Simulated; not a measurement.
# Elastic constant C12 of rock-salt SrTe at several levels of theory

No measured value is used here.

```csv
level (code),value (GPa),cell (Å³/atom)
LDA,10.6,34.74
PBE,11.1,37.91
PBEsol,10.4,36.05
r²SCAN,11.2,37.70
HSE06,11.5,37.51
PBE0,11.5,37.50
```

Each level is taken at its own relaxed cell. Cutoffs and k meshes differ between the levels. The program's density-functional and Hartree–Fock values are scalar-relativistic unless marked +SOC, with PAW data made under PBE.

The program is a first-principles code.
